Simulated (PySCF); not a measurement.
**AlHOF (SMILES [O][AlH][F]) at 6 levels**

Aim: a comparison of 6 runs (U-r2SCAN/STO-6G, U-wB97X-V/STO-6G, UB3LYP/STO-6G, UM06-2X/STO-6G, UPBE/STO-6G, UPBE0/STO-6G) of AlHOF. The job is set up through a Python script.

The calculation is run with PySCF 2.14.0.

### Step 1. The structure to begin with

AlHOF: 4 atoms, total charge 0, spin state doublet. As SMILES, `[O][AlH][F]`. The O1–Al2 distance was set to 3.809 Å, away from the relaxed value. At this shape the atoms don't form one bonded unit as the SMILES string has it.

Bond lengths: Al2–F3 1.641 Å, Al2–H4 1.564 Å. Angles: F3–Al2–H4 123.3°.

### Step 2. The energy at U-r2SCAN/STO-6G (run 1)

run.py

```python
from pyscf import gto, dft

mol = gto.M(
    atom='''
O       -0.328103      -2.366862       2.903107
Al       0.038200       0.026100      -0.037000
F       -1.126500      -0.010300      -1.192200
H        1.272100       0.985600      -0.090400
''',
    verbose=3,
    max_memory=1860,
    basis='sto-6g',
    spin=1,
)

mf = dft.UKS(mol, xc='r2scan')
mf.grids.level = 5
mf.conv_tol = 1e-10
mf.kernel()
if not mf.converged:
    mf = mf.newton().run(mf.mo_coeff, mf.mo_occ)

etot = mf.e_tot
print('Final energy', etot)
```

On the command line:

```console
$ OMP_NUM_THREADS=1 python run.py
```

Output:

```text
WARN: HOMO 0.170543429166437 >= LUMO 0.170566894111739

WARN: HOMO 0.134753820482882 >= LUMO 0.135444533307058

WARN: HOMO 0.0016656043383082 >= LUMO 0.00224113059835013

SCF not converged.
SCF energy = -416.044088079998 after 50 cycles  <S^2> = 1.6837305  2S+1 = 2.7811727
converged SCF energy = -416.044183834687  <S^2> = 1.6779028  2S+1 = 2.7769788
Final energy -416.0441838346875
```

It took 75 s on 1 thread of Arm Neoverse V1, shared host; peak memory 0.46 GiB.

### Step 3. The energy at U-wB97X-V/STO-6G (run 2)

input.xyz

```xyz
4
AlFHO
O     -0.328103    -2.366862     2.903107
Al     0.038200     0.026100    -0.037000
F     -1.126500    -0.010300    -1.192200
H      1.272100     0.985600    -0.090400
```

calc.py

```python
from pyscf import gto, dft

mol = gto.M(
    atom='input.xyz',
    basis='sto-6g',
    max_memory=1860,
    verbose=4,
    spin=1,
)

mf = dft.UKS(mol, xc='wb97x-v')
mf.nlcgrids.level = 1
mf.conv_tol = 1e-10
mf.grids.level = 5
mf.kernel()
if not mf.converged:
    mf = mf.newton().run(mf.mo_coeff, mf.mo_occ)

energy = mf.e_tot
print(f'total energy: {energy:.8f} hartree')
```

On the command line:

```console
$ OMP_NUM_THREADS=1 python calc.py
```

Output:

```text
PySCF version 2.14.0

[INPUT] num. atoms = 4
[INPUT] num. electrons = 31
[INPUT] charge = 0
[INPUT] spin (= nelec alpha-beta = 2S) = 1
[INPUT] symmetry False subgroup None
[INPUT] Mole.unit = angstrom
[INPUT] Symbol           X                Y                Z      unit          X                Y                Z       unit  Magmom
[INPUT]  1 O     -0.328103000000  -2.366862000000   2.903107000000 AA   -0.620024810648  -4.472720954640   5.486077140308 Bohr   0.0
[INPUT]  2 Al     0.038200000000   0.026100000000  -0.037000000000 AA    0.072187537958   0.049321851851  -0.069919866609 Bohr   0.0
[INPUT]  3 F     -1.126500000000  -0.010300000000  -1.192200000000 AA   -2.128776479323  -0.019464179083  -2.252931485706 Bohr   0.0
[INPUT]  4 H      1.272100000000   0.985600000000  -0.090400000000 AA    2.403920603059   1.862514068371  -0.170831241661 Bohr   0.0

nuclear repulsion = 67.1086910349206
number of shells = 12
number of NR pGTOs = 120
number of NR cGTOs = 20
basis = sto-6g
ecp = {}

[... 44 lines left out ...]
WARN: beta  nocc = 15  HOMO -0.341357575602723 >= LUMO -0.34134709915948
[... 9 lines left out ...]
WARN: HOMO -0.032765773555928 >= LUMO -0.0327649718039278
[... 75 lines left out ...]
converged SCF energy = -416.019232553277  <S^2> = 1.753061  2S+1 = 2.8305907
total energy: -416.01923255 hartree
```

Wall time 90 s (1 thread of Arm Neoverse V1, shared host); peak memory 0.21 GiB.

Runs 3 to 5 aren't shown in full; the table further down has their settings and results.

### Step 4. The energy at UPBE0/STO-6G (run 6)

start.xyz

```xyz
4

O     -0.328103    -2.366862     2.903107
Al     0.038200     0.026100    -0.037000
F     -1.126500    -0.010300    -1.192200
H      1.272100     0.985600    -0.090400
```

calc.py

```python
from pyscf import gto, dft

mol = gto.M(
    atom='start.xyz',
    verbose=4,
    basis='sto-6g',
    spin=1,
    max_memory=1860,
)

myscf = dft.UKS(mol, xc='pbe0')
myscf.grids.level = 5
myscf.conv_tol = 1e-10
myscf.kernel()
if not myscf.converged:
    myscf = myscf.newton().run(myscf.mo_coeff, myscf.mo_occ)

e_tot = myscf.e_tot
print(f'total energy: {e_tot:.8f} hartree')
```

On the command line:

```console
$ OMP_NUM_THREADS=1 python calc.py
```

Output:

```text
PySCF version 2.14.0

[INPUT] num. atoms = 4
[INPUT] num. electrons = 31
[INPUT] charge = 0
[INPUT] spin (= nelec alpha-beta = 2S) = 1
[INPUT] symmetry False subgroup None
[INPUT] Mole.unit = angstrom
[INPUT] Symbol           X                Y                Z      unit          X                Y                Z       unit  Magmom
[INPUT]  1 O     -0.328103000000  -2.366862000000   2.903107000000 AA   -0.620024810648  -4.472720954640   5.486077140308 Bohr   0.0
[INPUT]  2 Al     0.038200000000   0.026100000000  -0.037000000000 AA    0.072187537958   0.049321851851  -0.069919866609 Bohr   0.0
[INPUT]  3 F     -1.126500000000  -0.010300000000  -1.192200000000 AA   -2.128776479323  -0.019464179083  -2.252931485706 Bohr   0.0
[INPUT]  4 H      1.272100000000   0.985600000000  -0.090400000000 AA    2.403920603059   1.862514068371  -0.170831241661 Bohr   0.0

nuclear repulsion = 67.1086910349206
number of shells = 12
number of NR pGTOs = 120
number of NR cGTOs = 20
basis = sto-6g
ecp = {}

[... 32 lines left out ...]
WARN: beta  nocc = 15  HOMO -0.318412091474964 >= LUMO -0.318400744821216
[... 1 line left out ...]
WARN: HOMO -0.318400744821217 >= LUMO -0.318400744821216
[... 5 lines left out ...]
WARN: HOMO 0.183380726442146 >= LUMO 0.183394454184521
[... 142 lines left out ...]
converged SCF energy = -415.843606343941  <S^2> = 1.7291715  2S+1 = 2.8136606
total energy: -415.84360634 hartree
```

Wall time 14 s (1 thread of Arm Neoverse V1, shared host); peak memory 0.21 GiB.

### Step 5. All runs side by side

```
run             level  nlc grid  energy (Eh)  dipole moment (D)  HOMO energy (eV)  LUMO energy (eV)  wall time
  1   U-r2SCAN/STO-6G         –  -416.044184               0.03             -0.22              0.49       75 s
  2  U-wB97X-V/STO-6G         1  -416.019233               1.15             -2.99              3.74       90 s
  3     UB3LYP/STO-6G         –  -416.107392               0.40             -0.78              0.99       20 s
  4    UM06-2X/STO-6G         –  -415.918549               2.62             -1.10              1.08       39 s
  5       UPBE/STO-6G         –  -415.775893               0.95             -0.05              0.51       29 s
  6      UPBE0/STO-6G         –  -415.843606               0.80             -0.94              1.44       14 s
```

### Step 6. Results

| quantity | value |
| --- | --- |
| run 6: total energy | -415.84361 Eh |
| run 6: dipole moment | 0.80 D |
| run 6: HOMO energy (highest over α and β) | -0.94 eV |
| run 6: LUMO energy (lowest over α and β) | 1.44 eV |
| run 6: ⟨S²⟩ | 1.729 |

**Reading.** The dipole moment runs from 0.03 D (U-r2SCAN/STO-6G) to 2.62 D (UM06-2X/STO-6G). A spread this wide suggests that the runs stand on different electronic states. Totals of different functionals can't be ranked against each other. In runs 1, 2, 3, 4, 5, 6 the basis is minimal, so dipoles, gaps and forces are rough. Spin contamination of the reference: run 2 ⟨S²⟩ = 1.75, run 6 ⟨S²⟩ = 1.73, run 3 ⟨S²⟩ = 1.71, run 1 ⟨S²⟩ = 1.68, run 5 ⟨S²⟩ = 1.63, run 4 ⟨S²⟩ = 1.28. Values this far off mean a mixture of spin states, so those rows aren't the state named. All runs together took 4.5 min, the longest 90 s.
